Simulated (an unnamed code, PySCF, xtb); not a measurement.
Donors bound to B(F)3. Gas-phase values, no solvent. One relaxed conformer stands for each flexible species; it need not be the lowest. Strings in code marks are SMILES.

Quantity: electronic binding energy of the ligand (relaxed singlet parts, no counterpoise or zero-point term), in eV. The restricted reference of [B(F)3(pyridine)] and `c1ccncc1` is unstable towards unrestricted orbitals.

Level 1: PBE-D3(BJ)/def2-TZVP // PBE-D3(BJ)/def2-SVP (PySCF)
Level 2: frozen-core MP2/cc-pVTZ // PBE-D3(BJ)/def2-SVP (unnamed code)
Level 3: HF/cc-pVTZ // PBE-D3(BJ)/def2-SVP (unnamed code)
Level 4: GFN2-xTB (xtb)

| species | level 1 | level 2 | level 3 | level 4 |
|---|---|---|---|---|
| O(CH3)2: [B(F)3(O(CH3)2)] | 0.58 | 0.71 | 0.381 | 0.76 |
| pyridine: [B(F)3(pyridine)] | 1.07 | 1.09 | 0.76 | 1.18 |
| N(CH3)3: [B(F)3(N(CH3)3)] | 1.22 | 1.43 | 0.91 | 1.26 |
| CH3CN: [B(F)3(CH3CN)] | 0.352 | 0.312 | 0.090 | 0.54 |
| CH3OH: [B(F)3(CH3OH)] | 0.56 | 0.63 | 0.376 | 0.72 |
